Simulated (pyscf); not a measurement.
**H₂ loss through a six-membered ring: HO–P(OH)–OH + gallane (GaH₃) -> HO–P(OH)–O–GaH₂ + hydrogen (H₂)**

Gas phase, singlet surface, charge 0. Bonds broken: O1–H5, Ga8–H9. Bonds formed: O1–Ga8, H5–H9. Structures and frequencies: ωB97X-D3(BJ)/def2-SVP in PySCF.

Transition state (Å):

```xyz
11

O      0.3937    -0.4617     0.9964
P     -0.5458    -1.5113     0.4022
O     -0.1024    -1.6734    -1.1876
O     -1.9471    -0.2299    -0.0609
H      0.2926     1.0334     0.6054
H      0.5744    -1.0191    -1.4224
H     -2.2098    -0.3372    -0.9867
Ga    -1.7105     1.5505     0.5973
H      0.1454     1.8386     0.3861
H     -2.0915     2.5151    -0.5670
H     -1.9181     1.6074     2.1286
```

At the saddle gallium is bound to O4, not yet to O1, and the ring runs O1–H5–H9–Ga8–O4–P2. One imaginary mode, 385i cm⁻¹; descent along it reached the two sides named, in the forms told below.

```json
[
 {"bond": "O1–H5", "change": "breaks", "reactant side (Å)": "0.973", "saddle": "1.549", "product side": "2.585"},
 {"bond": "Ga8–H9", "change": "breaks", "reactant side (Å)": "1.604", "saddle": "1.890", "product side": "2.9"},
 {"bond": "O1–Ga8", "change": "forms", "reactant side (Å)": "3.5", "saddle": "2.9", "product side": "1.912"},
 {"bond": "H5–H9", "change": "forms", "reactant side (Å)": "2.066", "saddle": "0.847", "product side": "0.761"}
]
```

Electronic energies relative to the separated reactants (eV):

```tsv
level	barrier	reaction energy	reverse barrier
ωB97X-D3(BJ)/def2-TZVP	-0.04	-1.18	1.15
PBE/def2-TZVP	-0.10	-0.96	0.86
r²SCAN/def2-TZVP	-0.13	-1.11	0.99
B3LYP-D3(BJ)/def2-TZVP	-0.07	-1.03	0.96
PBE0-D3(BJ)/def2-TZVP	-0.01	-0.99	0.98
M06-2X/def2-TZVP	-0.12	-1.30	1.17
ωB97M-D3(BJ)/def2-TZVP	0.07	-0.99	1.06
HF/def2-TZVP	0.78	-0.82	1.59
```

With ωB97M-D3(BJ)/def2-TZVP energies and thermal terms (ideal gas, 1 atm, RRHO with modes under 100 cm⁻¹ raised to 100, one conformer, R ln 2 for chiral ones without a mode under 150 cm⁻¹), in eV:

```tsv
T (K)	ΔH‡	ΔG‡	ΔH	ΔG
298	0.04	0.54	-1.07	-0.92
600	0.05	1.04	-1.02	-0.79
900	0.08	1.53	-0.99	-0.68
1200	0.11	2.01	-0.96	-0.59
```

On the reactant side the descent ends in an adduct with a Ga–O contact (not fully relaxed), 0.79 eV under the separated species and 0.75 eV under the saddle at ωB97X-D3(BJ)/def2-TZVP. On the product side the descent ends in an adduct with a Ga–P, Ga–O contact (not fully relaxed), 0.06 eV under the separated species and 1.20 eV under the saddle at ωB97X-D3(BJ)/def2-TZVP. At ωB97X-D3(BJ)/def2-TZVP, PBE, r²SCAN, B3LYP-D3(BJ), PBE0-D3(BJ), M06-2X the saddle lies under the separated reactants, which points to a path from their complex (located at ωB97X-D3(BJ) alone). HO–P(OH)–O–GaH₂ is closed by a dative Ga–O contact, which also brings Ga near P. This is the saddle that the search found; another between the same sides may lie lower. Elements up to Kr have no core potential and no relativistic terms here.
